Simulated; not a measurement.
Compare A (`C#COC=N`) with its isomer B (`C=C(O)C#N`).

Gas-phase electronic energies from the program, PBE0-D4/def2-TZVP geometries. CCSD(T)/CBS is the MP2 limit (def2-TZVPP, def2-QZVPP) plus CCSD(T) − MP2 in def2-TZVPP, frozen cores. Functionals use def2-TZVPP. B3LYP here is the variant with VWN-RPA as its local correlation; programs differ in this. Each species was taken in one conformer, which may not be the lowest.

**Question.** Which is lower in electronic energy at CCSD(T)/CBS, and by how much? (Estimate.)

**Answer.** The program gave: B, by 178.3 kJ/mol.

**Question.** Give E(B) − E(A) in kJ/mol with B3LYP-D4, PBE-D4, CCSD/def2-TZVPP, CCSD(T)/def2-TZVPP, MP2/def2-TZVPP, r2SCAN-D4, HF/def2-TZVPP. (Best estimate.)

**Answer.** The program gave: B3LYP-D4 -172.6, PBE-D4 -168.8, CCSD/def2-TZVPP -182.2, CCSD(T)/def2-TZVPP -181.4, MP2/def2-TZVPP -184.6, r2SCAN-D4 -174.1, HF/def2-TZVPP -181.6. None reverses the order clearly.

**Question.** Does the order hold for the free energy at 298.15 K (harmonic terms from PBE0-D4)? (Best estimate.)

**Answer.** Computed: Yes: G(B) − G(A) = -177.3 kJ/mol, for one conformer each.

Largest T1 diagnostic: 0.015.

From PBE to PBE0 (25 % exact exchange), in def2-TZVPP and without D4, E(B) − E(A) moves by −3.3 kJ/mol. Leaving LDA and LC-ωPBE aside and taking each functional with its dispersion term where it has one, the values, not all of them listed here, spread over 10.2 kJ/mol, from B97M-V to PBE-D4. LDA lies +14.6 kJ/mol from PBE without D4.

Wall-clock times of runs on species here (8 atoms): LC-wPBE/def2-TZVPP single point (2 runs), 2.6 s each; B3LYP-D4/def2-TZVPP single point (2 runs), 3.8 to 3.9 s each; MP2/def2-QZVPP single point (2 runs), 20 to 21 s each; PBE0-D4/def2-TZVP vibrational analysis (2 runs), 1.8 min each. They ran on 2 threads of Arm Neoverse V1. The hosts were shared, so the times are rough. The program was a development build.
